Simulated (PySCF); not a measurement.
Species: C6H11 (doublet state).
Structure used (GFN2-xTB), in Å, numbered top down from 1:
```
atom  x, y, z in Å
C1    -1.3235   -1.0239   -1.0775
C2    -1.1369   -0.2081    0.0143
C3    -1.9450    0.8811    0.2542
C4     0.0001   -0.4879    0.9663
C5     1.1896    0.4435    0.7039
C6     1.8309    0.1891   -0.6538
H7    -2.1118   -0.8337   -1.7841
H8    -0.6961   -1.8780   -1.2568
H9    -2.7532    1.1316   -0.4093
H10   -1.7992    1.5096    1.1137
H11   -0.3444   -0.3413    1.9922
H12    0.3257   -1.5242    0.8624
H13    1.9341    0.2977    1.4899
H14    0.8499    1.4802    0.7544
H15    2.6579    0.8762   -0.8189
H16    2.2132   -0.8279   -0.7119
H17    1.1017    0.3281   -1.4489
```

The hyperfine couplings belong to this conformer and change with its torsions.

As a line formula: `C(=C)(CCC)[CH2]` [radical].

The calculation used UKS B3LYP, pcH-1 on C H, non-relativistic, mean-field spin-orbit, GIAO (PySCF). Geometry: GFN2-xTB, one conformer, isolated molecule. The geometry wasn't refined by DFT: couplings that depend on bond lengths, twists or pyramidal angles can differ widely from those at the functional's own minimum. Stability of the SCF solution: not tested. ⟨S²⟩ is 0.777 where a pure state has 0.75.

Task: Where do the isotropic ENDOR lines of C3, C1, C2, C5, C4, H10, H8, H9, H7 and H11/H12 fall at 1214.9 mT, to first order?

Result: For S = 1/2 in fast tumbling each set of equivalent nuclei gives two lines, ν± = |νn ± a/2| to first order, with νn = g_N μN B/h and μN/h = 7.62259 MHz/T.

```json
{"nuclei": "C3", "isotope": "13C", "g_N": "1.4048", "νn (MHz)": "13.01", "a_iso (MHz)": "56.10", "lower line (MHz)": "15.04", "upper line (MHz)": "41.06"}
{"nuclei": "C1", "isotope": "13C", "g_N": "1.4048", "νn (MHz)": "13.01", "a_iso (MHz)": "54.25", "lower line (MHz)": "14.12", "upper line (MHz)": "40.14"}
{"nuclei": "C2", "isotope": "13C", "g_N": "1.4048", "νn (MHz)": "13.01", "a_iso (MHz)": "-48.30", "lower line (MHz)": "11.14", "upper line (MHz)": "37.16"}
{"nuclei": "C5", "isotope": "13C", "g_N": "1.4048", "νn (MHz)": "13.01", "a_iso (MHz)": "-10.45", "lower line (MHz)": "7.79", "upper line (MHz)": "18.23"}
{"nuclei": "C4", "isotope": "13C", "g_N": "1.4048", "νn (MHz)": "13.01", "a_iso (MHz)": "5.10", "lower line (MHz)": "10.46", "upper line (MHz)": "15.56"}
{"nuclei": "H10", "isotope": "1H", "g_N": "5.5857", "νn (MHz)": "51.73", "a_iso (MHz)": "-42.78", "lower line (MHz)": "30.34", "upper line (MHz)": "73.12"}
{"nuclei": "H8", "isotope": "1H", "g_N": "5.5857", "νn (MHz)": "51.73", "a_iso (MHz)": "-41.46", "lower line (MHz)": "31.00", "upper line (MHz)": "72.46"}
{"nuclei": "H9", "isotope": "1H", "g_N": "5.5857", "νn (MHz)": "51.73", "a_iso (MHz)": "-40.82", "lower line (MHz)": "31.32", "upper line (MHz)": "72.14"}
{"nuclei": "H7", "isotope": "1H", "g_N": "5.5857", "νn (MHz)": "51.73", "a_iso (MHz)": "-39.23", "lower line (MHz)": "32.11", "upper line (MHz)": "71.34"}
{"nuclei": "H11/H12", "isotope": "1H", "g_N": "5.5857", "νn (MHz)": "51.73", "a_iso (MHz)": "-6.47", "lower line (MHz)": "48.49", "upper line (MHz)": "54.96"}
```

The rows for 13C, of low natural abundance, apply to labelled samples.

Task: Which pairs are centred on the nuclear Larmor frequency, and which on half the coupling?

Result: Centred on νn, since |a| < 2νn: C5, C4, H10, H8, H9, H7 and H11/H12. Centred on |a|/2 and split by 2νn: C3, C1 and C2.

Task: At what field would the lower line of C3 fall to zero frequency?

Result: Where νn = |a|/2, that is B = 28.05 MHz/(1.4048 × 7.62259 MHz/T) = 2620 mT, as far as first order holds there.

Couplings of abundant isotopes left out: H13/H14 (1.7 MHz) and H15/H16/H17 (0.9 MHz).

Nuclei that the bonding pattern makes equivalent are averaged, as if the motion that swaps them (rotation, inversion, ring flip) were fast. H7 and H8 aren't averaged: C1 is flat or nearly so (angle sum 360°), and its turn about the short C1–C2 bond (1.38 Å) is taken as slow. The 1H value of -6.5 MHz is a mean of couplings from -9.7 to -3.3 MHz in this one geometry, not an average over conformers.

Largest spin populations (Mulliken): C3 (+0.70), C1 (+0.68) and C2 (-0.27). The positive populations add up to 1.40 and the negative ones to -0.40, together 2S = 1. The angles at C3 add up to 360.0°, so it is planar; its axial dipolar tensor and the negative couplings of its protons fit spin in a p orbital normal to that plane.

Hardware: an Intel Xeon at 2.60 GHz with one thread, no GPU, on a shared host. Cost: 44 s (grids of density and orbitals included), 0.96 GiB resident at most.
